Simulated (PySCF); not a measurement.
`CCPCC`. Theory: PySCF, PBE0-D3(BJ)/def2-SVP geometry optimisation, gas phase.

```
atom  x, y, z in Å
C1     2.6083    0.2418   -0.4354
C2     1.2640   -0.4698   -0.3830
P3     0.0375    0.4096    0.7084
C4    -1.5225   -0.4973    0.2465
C5    -2.7709    0.1780    0.7958
H6     3.0313    0.3761    0.5724
H7     3.3379   -0.3268   -1.0322
H8     2.5163    1.2411   -0.8901
H9     0.8500   -0.6034   -1.3961
H10    1.3875   -1.4802    0.0433
H11   -0.1657    1.5435   -0.1430
H12   -1.4252   -1.5128    0.6674
H13   -1.5883   -0.6145   -0.8481
H14   -2.7231    0.2808    1.8912
H15   -2.8994    1.1880    0.3752
H16   -3.6764   -0.3989    0.5523
```

Task: Which two atoms are farthest apart?

Result: H7···H16, 7.19 Å; the next longest distance is 6.76 Å.

Task: Give the dihedral angles C1–C2–P3–H11, H10–C2–P3–H11, P3–C4–C5–H14.

Result: C1–C2–P3–H11 70° (synclinal); H10–C2–P3–H11 -169° (antiperiplanar); P3–C4–C5–H14 -57° (synclinal). Dihedral signs follow IUPAC: positive where, seen along the central bond, the front bond turns clockwise onto the rear one.

Task: How far are the heavy atoms from their best plane (unweighted least squares)?

Result: 0.126 Å rms; C1 0.15, C2 0.06, P3 0.17, C4 0.06, C5 0.14 Å (magnitudes).

Task: What are the angles H9–C2–H10, P3–C2–H10, P3–C4–C5, H12–C4–H13, H14–C5–H15, H15–C5–H16?

Result: From the scalar product of the two bond vectors; for H9–C2–H10 it is -0.3480 Å² over 1.1026 × 1.1036 Å², cos θ = -0.2860. H9–C2–H10 106.6°; P3–C2–H10 106.2°; P3–C4–C5 112.4°; H12–C4–H13 106.6°; H14–C5–H15 107.4°; H15–C5–H16 107.5°.

Task: What is the repulsion energy of the bare nuclei, Σ ZA·ZB/RAB?

Result: 233.79 Eh over 120 pairs, with full nuclear charges and distances in bohr; the largest single term is 25.57 Eh (C2 with P3, or a pair equal to it).

Task: How far apart are these pairs, which share no bond: P3···H15, C5···H7, H6···H15, H7···H9?

Result: P3···H15 3.057 Å (3 bonds apart); C5···H7 6.396 Å (5 bonds apart); H6···H15 5.989 Å (6 bonds apart); H7···H9 2.530 Å (3 bonds apart).

Task: Write the matrix of distances between heavy atoms (Å, lower triangle).

Result: 
```
C1    0.000
C2    1.522  0.000
P3    2.819  1.862  0.000
C4    4.251  2.857  1.863  0.000
C5    5.519  4.253  2.819  1.522  0.000
```

The point group is Cs within 0.08 Å; differences among equivalent distances and angles are scatter left by the optimiser. Whether it is a minimum is left open (no frequencies). One conformer, not necessarily the lowest.

The PBE0-D3(BJ)/def2-SVP geometry optimisation behind this (16 atoms in its input) took 25 s of wall time on one thread of Arm Neoverse V2, with a peak memory of 0.54 GiB. The host was shared with other jobs.
